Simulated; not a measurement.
Input (B3LYP-D3(BJ)/def2-TZVP):

Input:
```yaml
crystal:
  periodic: [false, false, false]
  atoms:
    - {symbol: P, position_ang: [0.02365742, 0.03576158, 0.93399951]}
    - {symbol: P, position_ang: [0.01442879, -0.02031456, -0.98625452]}
basis:
  gaussian:
    orbitals: def2-TZVP
hamiltonian:
  xc: b3lyp
  dispersion: d3bj
relax: {f_tol: 0.002, max_steps: 150}
```

Output:

```
Functional definition: B3LYP
integrals: 0.01 GiB planned
564 factors; their error is unknown
mean field: 0.16 GiB planned
mean field evaluation 1: about -18577.5504 eV, gradient 1.7e1 eV
mean field evaluation 2: about -18577.6363 eV, gradient 1.6e1 eV
mean field evaluation 4: about -18578.4203 eV, gradient 9.5e-2 eV
mean field evaluation 8: about -18578.4353 eV, gradient 1.6e-3 eV
mean field -18578.43532929 eV, -682.7449054355 hartree, gradient 5.3e-6 eV, S^2 0.000000; 0 other end points of the search recorded, 0 dependent functions left out
the calculation of the forces begins
reference -18578.43550980 eV, -682.7449120693 hartree; 15, 15 occupied and 59, 59 virtual orbitals, 564 factors
relax step   1: F+E_penalty+E_count = -18578.52633831 eV  Δ(F+E_penalty+E_count) = +0.000e0 eV  max|allowed force component| = 1.099e0 eV/Å  Δτ_max = 0.0000 Å  (24 SCF iters, accepted)
these checks for a lower state are left out or cut short: starts, cluster_reference, orbital_swaps, neighbouring_geometries, increment
integrals: 0.01 GiB planned
564 factors; their error is unknown
mean field: 0.16 GiB planned
mean field evaluation 16: about -18578.4519 eV, gradient 2.3e-2 eV
mean field -18578.45186251 eV, -682.7455130201 hartree, gradient 2.3e-5 eV, S^2 0.000000; 0 other end points of the search recorded, 0 dependent functions left out
the calculation of the forces begins
reference -18578.45204284 eV, -682.7455196471 hartree; 15, 15 occupied and 59, 59 virtual orbitals, 564 factors
relax step   2: F+E_penalty+E_count = -18578.54295219 eV  Δ(F+E_penalty+E_count) = -1.661e-2 eV  max|allowed force component| = 3.014e-1 eV/Å  Δτ_max = 0.0198 Å  (24 SCF iters, accepted)
these checks for a lower state are left out or cut short: starts, cluster_reference, orbital_swaps, neighbouring_geometries, increment
integrals: 0.01 GiB planned
564 factors; their error is unknown
mean field: 0.16 GiB planned
mean field -18578.45306308 eV, -682.7455571405 hartree, gradient 1.3e-5 eV, S^2 0.000000; 0 other end points of the search recorded, 0 dependent functions left out
the calculation of the forces begins
reference -18578.45324345 eV, -682.7455637689 hartree; 15, 15 occupied and 59, 59 virtual orbitals, 564 factors
relax step   3: F+E_penalty+E_count = -18578.54413736 eV  Δ(F+E_penalty+E_count) = -1.185e-3 eV  max|allowed force component| = 1.475e-4 eV/Å  Δτ_max = 0.0040 Å  (25 SCF iters, accepted)
integrals: 0.01 GiB planned
564 factors; their error is unknown
mean field: 0.16 GiB planned
mean field evaluation 32: about -18578.4530 eV, gradient 8.7e-2 eV
mean field -18578.45306308 eV, -682.7455571405 hartree, gradient 1.7e-5 eV, S^2 0.000000; 1 other end points of the search recorded, 0 dependent functions left out
the calculation of the forces begins
reference -18578.45324345 eV, -682.7455637689 hartree; 15, 15 occupied and 59, 59 virtual orbitals, 564 factors
Total energy: -18578.54431773 eV, -682.7489106869 hartree
Atom 0 at     0.023582     0.035300     0.918209 Å, force    -0.000001    -0.000004    -0.000148 eV/Å
Atom 1 at     0.014505    -0.019853    -0.970464 Å, force     0.000001     0.000004     0.000148 eV/Å
Dipole moment:    -0.000000     0.000000     0.000000 e Å
```
